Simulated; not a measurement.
A run for the program: R-wB97X-V/def2-TZVPPD on C2H3N (SMILES CC#N) with ghost functions, monomers drawn apart or pushed together. Files ending in .json are basis or fitting sets from the Basis Set Exchange.

Input:
```yaml
crystal:
  periodic: [false, false, false]
  atoms:
    - {symbol: C, position_ang: [0.10247653, 1.40673070, 4.48961680]}
    - {symbol: C, position_ang: [0.91436447, 0.21969660, 4.27738349]}
    - {symbol: N, position_ang: [1.55400956, -0.71877098, 4.10066764]}
    - {symbol: H, position_ang: [0.72288165, 2.22691045, 4.85148710]}
    - {symbol: H, position_ang: [-0.36658302, 1.70483230, 3.55188889]}
    - {symbol: H, position_ang: [-0.67551973, 1.20360277, 5.22584450]}
basis:
  gaussian:
    orbitals: def2-TZVPPD.json
    ghost_atoms:
      - {symbol: N, position_ang: [-0.14951255, 0.12532483, -0.21558440]}
      - {symbol: N, position_ang: [0.21958874, -0.61510117, -0.92604463]}
hamiltonian:
  xc: {name: wB97X-V}
scf: {lower_state_search: off}
```

Output:

```
WARN dft: RAYON_NUM_THREADS=2 ignored (pool sized by the plan → 2); use --threads N
Functional definition: wB97X-V
these checks for a lower state are left out or cut short: stability, starts, cluster_reference, orbital_swaps, neighbouring_geometries, increment
integrals: 0.15 GiB planned
1058 factors; their error is unknown
integrals: 0.19 GiB planned
283 factors; integrals over basis functions are off by at most 3.5e-5 eV
mean field: 1.32 GiB planned
mean field evaluation 1: about -3609.2551 eV, gradient 4.1e1 eV
mean field evaluation 2: about -3609.0234 eV, gradient 4.4e1 eV
mean field evaluation 4: about -3612.6657 eV, gradient 1.6e0 eV
mean field evaluation 8: about -3612.6778 eV, gradient 9.0e-2 eV
mean field evaluation 16: about -3612.6697 eV, gradient 4.4e-6 eV
mean field -3612.66965168 eV, -132.7631609439 hartree, gradient 4.5e-6 eV, S^2 0.000000; 0 other end points of the search recorded, 0 dependent functions left out
reference -3612.66964995 eV, -132.7631608803 hartree; 11, 11 occupied and 225, 225 virtual orbitals, 1058 factors
Total energy: -3612.66964995 eV, -132.7631608803 hartree
Checks for a lower state left out: stability, starts, cluster_reference, orbital_swaps, neighbouring_geometries, increment
```

The calculation finished and met its thresholds.

Cost: about 7 core-seconds (a rough figure).
